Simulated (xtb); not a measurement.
# C3H5FO (SMILES CO/C=C\F) at GFN1-xTB, part 2 of 2

xtb 6.7.1. Earlier steps stand in the parts before.

## (3) The doublet cation: a single-point energy at GFN1-xTB

input.inp reads:

```
$chrg 1
$spin 1
$end
```

input.xyz reads:

```xyz
10
start
C     -1.22939    -0.60422     0.95098
O     -0.65965     0.34391     0.08122
C      0.60314     0.08022    -0.32904
C      1.29447     0.86356    -1.14645
F      0.80429     2.00970    -1.65460
H     -2.22721    -0.23911     1.18581
H     -1.30563    -1.58751     0.47485
H     -0.64998    -0.69687     1.87563
H      1.07107    -0.82634     0.03604
H      2.29888     0.65666    -1.47445
```

On the command line:

```bash
xtb input.xyz -I input.inp --sp --gfn 1 > input.out
```

Standard output:

```text
* xtb version 6.7.1
   ID    Z sym.   atoms
    1    6 C      1, 3, 4
    2    8 O      2
    3    9 F      5
    4    1 H      6-10

           -------------------------------------------------
          |                Calculation Setup                |
           -------------------------------------------------

          program call               : xtb input.xyz -I input.inp --sp --gfn 1
          coordinate file            : input.xyz
          omp threads                :                     1

           -------------------------------------------------
          |                 G F N 1 - x T B                 |
           -------------------------------------------------

      * Hamiltonian:
        H0-scaling (s, p, d)           1.850000    2.250000    2.000000
        zeta-weighting                 0.000000
      * Dispersion:
        s8                             2.400000
        a1                             0.630000
        a2                             5.000000
        s9                             0.000000
      * Repulsion:
        kExp                           1.500000
        rExp                           1.000000
      * Coulomb:
        alpha                          2.000000
        third order                    atomic
        anisotropic                    false
      * Halogen bond correction:
        rad-scale                      1.300000
        damping                        0.440000

          ...................................................
          :                      SETUP                      :
          :.................................................:
          :  # basis functions                  30          :
          :  # atomic orbitals                  30          :
          :  # shells                           20          :
          :  # electrons                        29          :
          :  # halogen bonds                     0          :
          :  max. iterations                   250          :
          :  Hamiltonian                  GFN1-xTB          :
          :  restarted?                      false          :
          :  GBSA solvation                  false          :
          :  PC potential                    false          :
          :  electronic temp.          300.0000000     K    :
          :  accuracy                    1.0000000          :
          :  -> integral cutoff          0.2500000E+02      :
          :  -> integral neglect         0.1000000E-07      :
          :  -> SCF convergence          0.1000000E-05 Eh   :
          :  -> wf. convergence          0.2000000E-04 e    :
          :  Broyden damping             0.4000000          :
          :  net charge                          1          :
          :  unpaired electrons                  1          :
          ...................................................

 iter      E             dE          RMSdq      gap      omega  full diag
   1    -18.3638451 -0.183638E+02  0.695E+00    5.34       0.0  T
   2    -18.4401363 -0.762912E-01  0.442E+00    4.63       1.0  T
   3    -18.4369078  0.322853E-02  0.185E+00    5.08       1.0  T
   4    -18.4491090 -0.122012E-01  0.312E-01    4.80       1.0  T
   5    -18.4503804 -0.127144E-02  0.923E-02    4.87       1.0  T
   6    -18.4505565 -0.176008E-03  0.147E-02    4.86       2.2  T
   7    -18.4505600 -0.356171E-05  0.228E-03    4.86      13.9  T
   8    -18.4505600 -0.186318E-07  0.699E-04    4.86      45.3  T
   9    -18.4505600 -0.319783E-09  0.299E-04    4.86     105.8  T
  10    -18.4505600  0.385509E-09  0.217E-04    4.86     145.8  T
  11    -18.4505600 -0.857639E-09  0.102E-05    4.86    3115.3  T
  12    -18.4505600 -0.224887E-11  0.304E-06    4.86   10393.2  T

   *** convergence criteria satisfied after 12 iterations ***

         #    Occupation            Energy/Eh            Energy/eV
      -------------------------------------------------------------
         1        2.0000           -1.1129000             -30.2836
       ...           ...                  ...                  ...
         9        2.0000           -0.8194592             -22.2986
        10        2.0000           -0.8191237             -22.2895
        11        2.0000           -0.7814088             -21.2632
        12        2.0000           -0.7555857             -20.5605
        13        2.0000           -0.7389818             -20.1087
        14        2.0000           -0.7286550             -19.8277
        15        1.0000           -0.6800619             -18.5054 (HOMO)
        16                         -0.5015550             -13.6480 (LUMO)
        17                         -0.3566582              -9.7052
        18                         -0.3470253              -9.4430
        19                         -0.3270546              -8.8996
        20                         -0.2878392              -7.8325
       ...                                ...                  ...
        30                          0.3085698               8.3966
      -------------------------------------------------------------
                  HL-Gap            0.1785070 Eh            4.8574 eV
             Fermi-level           -0.6475835 Eh          -17.6216 eV

 SCC (total)                   0 d,  0 h,  0 min,  0.005 sec
 SCC setup                      ...        0 min,  0.000 sec (  1.314%)
 Dispersion                     ...        0 min,  0.000 sec (  0.626%)
 classical contributions        ...        0 min,  0.000 sec (  0.134%)
 integral evaluation            ...        0 min,  0.001 sec ( 20.388%)
 iterations                     ...        0 min,  0.002 sec ( 38.441%)
 molecular gradient             ...        0 min,  0.002 sec ( 36.421%)
 printout                       ...        0 min,  0.000 sec (  2.482%)

         :::::::::::::::::::::::::::::::::::::::::::::::::::::
         ::                     SUMMARY                     ::
         :::::::::::::::::::::::::::::::::::::::::::::::::::::
         :: total energy             -18.290878473270 Eh    ::
         :: gradient norm              0.133883372257 Eh/a0 ::
         :: HOMO-LUMO gap              4.857421999744 eV    ::
         ::.................................................::
         :: SCC energy               -18.450560034789 Eh    ::
         :: -> electrostatic           0.162078067855 Eh    ::
         :: repulsion energy           0.162085504564 Eh    ::
         :: dispersion energy         -0.002403943045 Eh    ::
         :: halogen bond corr.         0.000000000000 Eh    ::
         :: add. restraining           0.000000000000 Eh    ::
         :: total charge               1.000000000000 e     ::
         :::::::::::::::::::::::::::::::::::::::::::::::::::::

           -------------------------------------------------
          |                Property Printout                |
           -------------------------------------------------

    * Orbital Energies and Occupations

         #    Occupation            Energy/Eh            Energy/eV
      -------------------------------------------------------------
         1        2.0000           -1.1129000             -30.2836
       ...           ...                  ...                  ...
         3        2.0000           -0.9669967             -26.3133
         4        2.0000           -0.9188919             -25.0043
         5        2.0000           -0.9039476             -24.5977
         6        2.0000           -0.8676696             -23.6105
         7        2.0000           -0.8574012             -23.3311
         8        2.0000           -0.8453081             -23.0020
         9        2.0000           -0.8194592             -22.2986
        10        2.0000           -0.8191237             -22.2895
        11        2.0000           -0.7814088             -21.2632
        12        2.0000           -0.7555857             -20.5605
        13        2.0000           -0.7389818             -20.1087
        14        2.0000           -0.7286550             -19.8277
        15        1.0000           -0.6800619             -18.5054 (HOMO)
        16                         -0.5015550             -13.6480 (LUMO)
        17                         -0.3566582              -9.7052
        18                         -0.3470253              -9.4430
        19                         -0.3270546              -8.8996
        20                         -0.2878392              -7.8325
        21                         -0.2729092              -7.4262
        22                         -0.2661868              -7.2433
        23                         -0.1680963              -4.5741
        24                         -0.1047801              -2.8512
        25                          0.0378437               1.0298
        26                          0.0391469               1.0652
       ...                                ...                  ...
        30                          0.3085698               8.3966
      -------------------------------------------------------------
                  HL-Gap            0.1785070 Eh            4.8574 eV
             Fermi-level           -0.6475835 Eh          -17.6216 eV

  Mulliken/CM5 charges         n(s)   n(p)   n(d)
     1      0.17217  0.05075   0.996  2.832  0.000
     2     -0.26468 -0.35964   1.692  4.573  0.000
     3      0.29184  0.26453   1.027  2.681  0.000
     4      0.31726  0.28417   1.071  2.612  0.000
     5     -0.09978 -0.12413   1.823  5.277  0.000
     6      0.11638  0.17725   0.884  0.000  0.000
     7      0.11216  0.17098   0.888  0.000  0.000
     8      0.11114  0.16997   0.889  0.000  0.000
     9      0.10771  0.17235   0.892  0.000  0.000
    10      0.13581  0.19379   0.864  0.000  0.000

Wiberg/Mayer (AO) data.
largest (>0.10) Wiberg bond orders for each atom

 ---------------------------------------------------------------------------
     #   Z sym  total        # sym  WBO       # sym  WBO       # sym  WBO
 ---------------------------------------------------------------------------
     1   6      3.835 --     6      0.970     2      0.936     8      0.915
                             7      0.913
     2   8      2.369 --     3      1.266     1      0.936
     3   6      3.860 --     4      1.492     2      1.266     9      0.948
     4   6      3.741 --     3      1.492     5      1.138    10      0.948
     5   9      1.293 --     4      1.138
     6   1      0.994 --     1      0.970
     7   1      0.989 --     1      0.913
     8   1      0.989 --     1      0.915
     9   1      0.990 --     3      0.948
    10   1      0.986 --     4      0.948
 ---------------------------------------------------------------------------

Topologies differ in total number of bonds
Writing topology from bond orders to xtbtopo.mol

 dipole moment from electron density (au)
     X       Y       Z
   0.8988  -0.7634   0.0744  total (Debye):    3.003

           -------------------------------------------------
          | TOTAL ENERGY              -18.290878473270 Eh   |
          | GRADIENT NORM               0.133883372257 Eh/α |
          | HOMO-LUMO GAP               4.857421999744 eV   |
           -------------------------------------------------

------------------------------------------------------------------------
------------------------------------------------------------------------
 total:
 * wall-time:     0 d,  0 h,  0 min,  0.009 sec
 *  cpu-time:     0 d,  0 h,  0 min,  0.009 sec
 * ratio c/w:     1.000 speedup
 SCF:
 * wall-time:     0 d,  0 h,  0 min,  0.005 sec
 *  cpu-time:     0 d,  0 h,  0 min,  0.005 sec
 * ratio c/w:     0.999 speedup
```

Standard error:

```text
normal termination of xtb
```

Wall time 0.017 s (1 thread of Arm Neoverse V2, shared host).

## (4) Summary of results

This closing draws on all 2 parts.

Level: GFN1-xTB.

```
                                          quantity         value
                      singlet C3H5FO: total energy  -18.83917 Eh
                     singlet C3H5FO: dipole moment        4.09 D
                       singlet C3H5FO: HOMO energy     -11.23 eV
                       singlet C3H5FO: LUMO energy      -6.20 eV
                     singlet C3H5FO: HOMO–LUMO gap       5.03 eV
                 singlet C3H5FO: dispersion energy  -6.31 kJ/mol
          singlet C3H5FO: largest force on an atom    0.537 eV/Å
                      doublet cation: total energy  -18.29088 Eh
       doublet cation: HOMO energy (partly filled)     -18.51 eV
                       doublet cation: LUMO energy     -13.65 eV
                 doublet cation: dispersion energy  -6.31 kJ/mol
vertical ionisation energy (to the doublet cation)     14.920 eV
```

The vertical ionisation energy comes to 14.92 eV (344 kcal/mol). The largest force (singlet C3H5FO) is 0.54 eV/Å: the shape isn't a stationary point for this species at this level. No empirical shift is applied, and without it xTB methods put this difference several eV too high. Mulliken charges (singlet C3H5FO) run from -0.40 on O2 to +0.18 on C3. Mulliken charges (doublet cation) run from -0.26 on O2 to +0.32 on C4.
